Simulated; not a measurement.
in.yaml

```yaml
crystal:
  periodic: [false, false, false]
  atoms:
    - {symbol: Mo, position_ang: [0.000000, 0.000000, 0.000000]}
    - {symbol: C, position_ang: [0.000000, 0.000000, 1.805000]}
basis:
  gaussian: {orbitals: def2-SVP}
magnetization: {spin_polarized: false, initial_magnetization: 2}
correlation: {active_space: {ras: {orbitals: [9, 2, 34], electrons: 20, max_holes: 2, max_particles: 2}, fixed_orbitals: true}}
output: {forces: true}
```

```sh
$ dft run in.yaml --threads 1 --pin off --events-out ev --progress --plain --max-ram 2393MiB
```

(1) Roughly how long does this take on 1 thread of Arm Neoverse V1, shared host, and how much host memory?

```
475 factors; integrals over basis functions are off by at most 8.7e-4 eV
mean field evaluation 1: about -2855.5026 eV, gradient 4.3e1 eV
mean field evaluation 2: about -2855.5931 eV, gradient 4.3e1 eV
mean field evaluation 4: about -2859.6289 eV, gradient 1.7e1 eV
mean field evaluation 8: about -2860.4305 eV, gradient 1.2e0 eV
mean field evaluation 16: about -2860.4455 eV, gradient 9.7e-7 eV
mean field evaluation 32: about -2858.8332 eV, gradient 2.2e0 eV
mean field evaluation 64: about -2858.1365 eV, gradient 3.0e-6 eV
mean field evaluation 96: about -2859.3299 eV, gradient 6.5e-3 eV
mean field evaluation 128: about -2860.5233 eV, gradient 1.6e-1 eV
mean field evaluation 160: about -2860.3495 eV, gradient 1.4e0 eV
mean field evaluation 192: about -2859.2440 eV, gradient 1.1e0 eV
mean field evaluation 224: about -2858.0977 eV, gradient 3.9e0 eV
mean field evaluation 256: about -2858.9494 eV, gradient 7.0e-3 eV
mean field -2860.52814853 eV, -105.1224705228 hartree, gradient 6.9e-6 eV, S^2 2.000000; 12 other end points of the search recorded, 0 dependent functions left out
reference -2860.52814853 eV, -105.1224705228 hartree; 11, 9 occupied and 34, 36 virtual orbitals, 475 factors
state -2871.34482665 eV, -105.5199761119 hartree
the calculation of the forces begins
Total energy: -2871.34482665 eV, -105.5199761119 hartree
Atom 0 at     0.000000     0.000000     0.000000 Å, force    -0.000000    -0.000000     6.554055 eV/Å
Atom 1 at     0.000000     0.000000     1.805000 Å, force     0.000000     0.000000    -6.554055 eV/Å
Dipole moment:    -0.000000     0.000000    -1.328759 e Å
```

Forces (eV/Å):
```
Mo   0.000  0.000  6.554
C    0.000  0.000 -6.554
```

Results:

(1) 92 s wall and 0.26 GiB.
